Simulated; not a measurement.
# Reading a saddle point

A first-order saddle point of SiH₄O₂, closed shell, PBE0-D4/def2-TZVP, with one imaginary mode of 553i cm⁻¹:

```xyz
7
angstrom
Si -0.2182 -0.1641 0.7065
O 0.4513 0.5913 -0.8732
O 0.5778 -1.4471 0.3218
H 0.8158 -0.4117 -0.8477
H -1.6927 -0.0556 0.5291
H 0.2294 0.7677 1.7697
H -0.1636 0.7194 -1.6062
```

Basis: def2-TZVPP and def2-QZVPP; cores frozen in the correlated methods. Extrapolation: Hartree–Fock as exp(−7.88 √X), correlation as X^−2.97.

Problem. Which contacts change along the imaginary mode, and what lies on either side? (A judgement: the text doesn't fix the answer.)

Solution. The calculation gives: The step is SiH₄O₂ ([OH][SiH2][OH]) → SiH₂O ([O][SiH2]) + H₂O (still joined by a long Si–O bond), with the molecules in contact on both sides. Shortening one way: O2–H4; lengthening the same way: Si1–O2, O3–H4.
```tsv
pair	one side (Å)	saddle (Å)	other side (Å)
O2–H4	2.98	1.07	0.98
Si1–O2	1.64	1.87	1.96
O3–H4	0.96	1.58	2.17
```

Problem. Which side is lower, and how far does the saddle lie above each? (To be estimated.)

Solution. Computed: The side with Si1–O2, O3–H4 short is lower by 50.92 kcal/mol; the saddle lies 53.22 kcal/mol above it and 2.30 kcal/mol above the other (CCSD(T) at an estimated basis limit (MP2 extrapolated from triple and quadruple zeta, plus CCSD(T) − MP2 in triple zeta); electronic energies).

The T1 diagnostic stays at or below 0.017.

Labels in which every atom is bracketed show which atoms are joined, not bond orders.

For scale, one of the runs: CCSD(T)/def2-TZVPP, 160 basis functions, launched by `dft run in.yaml --threads 2 --pin off --events-out ev --progress --plain --max-ram 4352MiB`. Hardware: 2 CPU threads of an Arm Neoverse V1, shared host. Wall time 22 s; peak host memory 1.2 GiB.
